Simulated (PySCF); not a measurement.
Gas-phase reaction: 4 C4H6 (cyclic) = C4H8 (isobutene) + 4 C3H4 (cyclic)

Computed with PySCF (xtb for GFN2) and rigid-rotor harmonic-oscillator thermochemistry at 1 bar. Table values come from the NASA 1993 polynomials. † marks an energy on the PBE0/def2-TZVP geometry and frequencies; other levels use their own. MP2 and CCSD(T) freeze the core. 6-31G* has spherical d functions here. All species are closed-shell singlets. B3LYP is the form with VWN-RPA correlation. MP2 isn't extrapolated to the basis-set limit; its ΔH°(298 K) is 461.9 kJ in def2-SVP and 475.0 kJ in def2-TZVPP. CCSD(T) isn't extrapolated to the basis-set limit. The harmonic model lacks anharmonicity and excited electronic states, which grow with temperature; levels with a mode under 35 cm⁻¹ are left out. Internal rotation in C4H8 (isobutene) is treated as a harmonic vibration of one conformer, which makes the entropy rough. The table's entry may be an old estimate for C4H6 (cyclic), C3H4 (cyclic) (not checked at source).

| level | ΔH°(298 K), kJ | minus table | ΔG°(1800 K), kJ |
|---|---|---|---|
| table | 464.5 | - | 50.3 |
| B3LYP/6-31G* | 473.1 | 8.6 | 69.8 |
| CCSD(T)/def2-SVP† | 464.9 | 0.4 | 64.3 |
| GFN2-xTB | 572.5 | 108.0 | 155.0 |
| HF/def2-TZVP† | 451.2 | -13.3 | 50.6 |
| M06-2X/def2-TZVP† | 411.2 | -53.3 | 10.6 |
| MP2/def2-TZVPP† | 475.0 | 10.5 | 74.4 |
| PBE0/def2-QZVP† | 480.2 | 15.7 | 79.6 |
| r2SCAN/def2-TZVP† | 456.0 | -8.5 | 55.4 |
| LDA/def2-TZVP† | 528.7 | 64.2 | 128.1 |
| ωB97M-V/def2-TZVP† | 468.1 | 3.6 | 67.5 |
| ωB97X-V/def2-TZVP† | 476.2 | 11.7 | 75.6 |
